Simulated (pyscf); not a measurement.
## Four-centre exchange: `[BH2][O][GeH3]` + `[OH2]` → `[OH][GeH3]` + `[BH2][OH]`

Gas phase, singlet surface, charge 0. Bonds broken: O2–B3, O9–H10. Bonds formed: O2–H10, B3–O9. Structures and frequencies: ωB97X-D3(BJ)/def2-SVP in PySCF.

Transition state (Å):

```xyz
11

Ge    -2.7327    -0.3830    -0.6800
O     -1.3544     0.7705    -0.4923
B      0.1125     0.2405    -0.5103
H     -2.6098    -0.9855    -2.0810
H     -2.6261    -1.4473     0.4192
H     -3.9994     0.4665    -0.5263
H      0.1500    -0.9769    -0.4663
H      0.7960     0.8047    -1.3448
O      0.3089     0.8636     0.9153
H     -0.8352     1.1089     0.5562
H      0.8818     1.6392     0.8777
```

One imaginary mode, 1273i cm⁻¹; descent along it reached the two sides named, in the forms told below.

```json
[
 {"bond": "O2–B3", "change": "breaks", "reactant side (Å)": "1.403", "saddle": "1.560", "product side": "1.805"},
 {"bond": "O9–H10", "change": "breaks", "reactant side (Å)": "0.971", "saddle": "1.224", "product side": "2.288"},
 {"bond": "O2–H10", "change": "forms", "reactant side (Å)": "2.279", "saddle": "1.218", "product side": "0.970"},
 {"bond": "B3–O9", "change": "forms", "reactant side (Å)": "1.877", "saddle": "1.568", "product side": "1.409"}
]
```

Electronic energies relative to the separated reactants (kcal/mol):

| level | barrier | reaction energy | reverse barrier |
|---|---|---|---|
| ωB97X-D3(BJ)/def2-TZVP | 9.3 | +0.9 | 8.4 |
| PBE/def2-TZVP | 5.3 | -0.6 | 5.9 |
| r²SCAN/def2-TZVP | 6.0 | -0.2 | 6.2 |
| B3LYP-D3(BJ)/def2-TZVP | 10.3 | +0.4 | 9.9 |
| PBE0-D3(BJ)/def2-TZVP | 6.0 | +0.1 | 5.9 |
| M06-2X/def2-TZVP | 7.6 | +0.5 | 7.1 |
| ωB97M-D3(BJ)/def2-TZVP | 9.2 | +0.1 | 9.0 |
| HF/def2-TZVP | 26.4 | 0.0 | 26.4 |

With ωB97M-D3(BJ)/def2-TZVP energies and thermal terms (ideal gas, 1 atm, RRHO with modes under 100 cm⁻¹ raised to 100, one conformer, R ln 2 for chiral ones without a mode under 150 cm⁻¹), in kcal/mol:

| T (K) | ΔH‡ | ΔG‡ | ΔH | ΔG |
|---|---|---|---|---|
| 298 | 8.7 | 20.1 | +0.6 | -0.1 |
| 600 | 8.4 | 31.9 | +0.3 | -0.7 |
| 900 | 8.9 | 43.5 | +0.2 | -1.1 |
| 1200 | 9.6 | 55.0 | +0.2 | -1.5 |

On the product side the descent ends in an adduct with a B–O contact, 5.9 kcal/mol under the separated species and 14.3 kcal/mol under the saddle at ωB97X-D3(BJ)/def2-TZVP. What is counted as broken (B–O) persists as a longer contact in the product adduct; parting that adduct is a step of its own. This is the saddle that the search found; another between the same sides may lie lower. Elements up to Kr have no core potential and no relativistic terms here.
